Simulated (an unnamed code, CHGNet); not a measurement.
## Chalcopyrite AgAlSe2: formation enthalpy by level of theory

No measured value is used here.

```json
[
 {"level (code)": "CHGNet-r²SCAN", "value (eV/atom)": "-0.757"},
 {"level (code)": "LDA (unnamed code)", "value (eV/atom)": "-0.573"},
 {"level (code)": "PBE (unnamed code)", "value (eV/atom)": "___"},
 {"level (code)": "PBEsol (unnamed code)", "value (eV/atom)": "-0.570"},
 {"level (code)": "r²SCAN (unnamed code)", "value (eV/atom)": "___"},
 {"level (code)": "HSE06 (unnamed code)", "value (eV/atom)": "-0.771"}
]
```

Question: Complete the blanks.

Answer: 
- PBE (unnamed code), value (eV/atom): -0.619
- r²SCAN (unnamed code), value (eV/atom): -0.740

PBE, r²SCAN: an element that serves as reference has a cell well above its measured volume. Each level is taken at its own relaxed cell. Cutoffs and k meshes differ between the levels. The unnamed code's density-functional and Hartree–Fock values are scalar-relativistic unless marked +SOC, with PAW data made under PBE.

Machine-learned potentials (CHGNet-r²SCAN) are trained on DFT data: a solid inside that data is no test of them.
